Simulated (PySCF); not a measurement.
## NMR problem set

PySCF 2.14.0 with density-fitted response routines calculation with couplings computed with B3LYP/pcJ-1 (spin–dipole term left out of most H,H and C,H couplings), geometry from GFN2-xTB and σ from GIAO-PBE0/pcSseg-1; in vacuum, averaged over atoms made equivalent by symmetry, fast rotation or ring inversion, single conformer, relativity neglected.

Referencing at the same level of theory: ¹H (σ = 31.72 ppm) and ¹³C (σ = 186.93 ppm) vs TMS. Multiplet labels drop J under 1 Hz and among equivalent protons, and merge close values. Unscaled 3J(H,H) run several per cent high. Where no couplings were computed, multiplicities follow the n + 1 count of equivalent neighbours, and m marks all less simple cases (inequivalent or close neighbours, rings, F or P nearby). Vicinal couplings that depend on rotamer populations or ring flexing (ring, CH–CH, X–H and H–F types) are those of the one conformer. Acid and N–H amide carbonyl carbons lie up to 10 ppm further downfield in solution (hydrogen bonding). Shifts are as computed. Against solution values, carbons near 30 ppm lie about +3 ppm off and those near 130 ppm about +5 ppm (rms about the fit 2.1 ppm; single classes can miss by 10 ppm). Of 1328 compounds with measured shifts, 309 miss one by over three times the rms of a fit or turn the order of signals round; such compounds aren't used in these exercises. Signals without a measured value on file couldn't be tested in this way; 1H shifts scatter by 0.2 ppm about their fit, and single ones miss by 0.5 ppm. OH and NH positions are gas-phase values without hydrogen bonding to other molecules.

Q: C4H6O2. ¹H NMR (400 MHz, computed): δ 4.47 (quint of d, J = 6.3, 3.9 Hz, 1H), 3.42 (dd, J = 16.8, 6.1 Hz, 1H), 2.82 (dd, J = 16.8, 3.9 Hz, 1H), 1.49 (d, J = 6.3 Hz, 3H). ¹³C{¹H} NMR (computed): δ 170.5 (C), 67.6 (CH), 47.8 (CH2), 23.2 (CH3). Give a structure.

A: beta-butyrolactone (C[C@H]1CC(=O)O1). The formula gives 2 degrees of unsaturation (1 ring in the answer). 4 carbon signals for 4 carbons: no two carbons are equivalent. Carbon types of the structure: 1 × C, 1 × CH, 1 × CH2, 1 × CH3, which accounts for all hydrogens. δC 170.5: ester carbonyl carbon; it is a carbonyl in resonance with an O or N lone pair, the region of acids, esters and amides. δC 67.6: sp3 CH bonded to O; deshielded by the electronegative neighbour. δC 47.8: sp3 CH2 α to a carbonyl; α to the electron-withdrawing carbonyl group. δH 4.47: hydrogen on an sp3 CH bonded to O; its carbon carries O, an electronegative neighbour. The protons at 2.82 and 3.42 share a coupling of 16.8 Hz (geminal). The protons at 1.49 and 4.47 share a coupling of 6.3 Hz (vicinal).

This is the structure that produced the data. Such data don't tell enantiomers apart.

Q: C4H6O2. ¹H NMR (400 MHz, computed): δ 6.64 (br s, 1H), 6.15 (br s, 1H), 5.97 (br s, 1H), 2.06 (s, 3H). ¹³C{¹H} NMR (computed): δ 171.2 (C), 143.7 (C), 135.0 (CH2), 22.3 (CH3). Identify the compound.

A: methacrylic acid (C=C(C)C(=O)O). The formula gives 2 degrees of unsaturation (no ring in the answer). 4 carbon signals for 4 carbons: no two carbons are equivalent. Carbon types of the structure: 2 × C, 1 × CH2, 1 × CH3, leaving 1 H on heteroatoms. δC 171.2: carboxylic acid carbon; it is a carbonyl in resonance with an O or N lone pair, the region of acids, esters and amides. δC 143.7: α carbon of a C=C–C=O unit; as expected for a trigonal carbon in a double bond. δC 135.0: β carbon of a C=C–C=O unit; conjugation with the carbonyl draws π density from the β position. δH 2.06: hydrogen on an allylic methyl carbon; allylic position.

The data come from this structure; uniqueness wasn't tested.

Wall time of the runs with 12 atoms in the input: PBE0/pcSseg-1 NMR shielding (2 runs), 11 to 16 s each; B3LYP/pcJ-1 indirect spin-spin coupling, 33 s. They ran on one thread of Arm Neoverse V2 (where recorded). Each time covers all that its run computed. Some hosts were shared with other jobs, which can slow a run.
